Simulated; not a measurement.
A made-up structure of CH2OS2, singlet:

```
6
angstrom
O 1.8458 1.9688 0.1502
C -0.2777 -0.4381 -0.0079
S 1.3104 0.3608 -0.0779
S -1.6452 0.6788 0.1739
H 1.9818 -0.7957 -0.2081
H -0.9224 1.8111 0.1942
```

It is relaxed with PBE-D4/def2-SVP and then PBE0-D4/def2-TZVP. Atoms count as bonded within 1.22 times the sum of their covalent radii (H–H: 0.88 Å). The end point is not checked to be a true minimum.

Problem. Does its bonding change? (A judgement: the text doesn't fix the answer.)

Solution. The calculation gives: No: no bond forms or breaks.

Where it ends: The first stage lowers the energy by 1.32 eV in 13 steps. It ends as CH₂OS₂ ([O][SH][C][SH]):
```xyz
6
angstrom
O 1.4970 1.7147 0.0687
C -0.2304 -0.3697 -0.3095
S 1.2983 0.3746 -0.5197
S -1.4036 0.6496 0.2167
H 1.8339 -0.5880 0.2986
H -0.7025 1.8046 0.4695
```

Labels in which every atom is bracketed show which atoms are joined, not bond orders.

For scale, one of the runs: PBE0-D4/def2-TZVP relaxation, 148 basis functions, launched by `dft run in.yaml --threads 2 --pin off --events-out ev --progress --plain --max-ram 4352MiB`. The run took about 43 s on 2 CPU threads of an Arm Neoverse V1 (shared host).
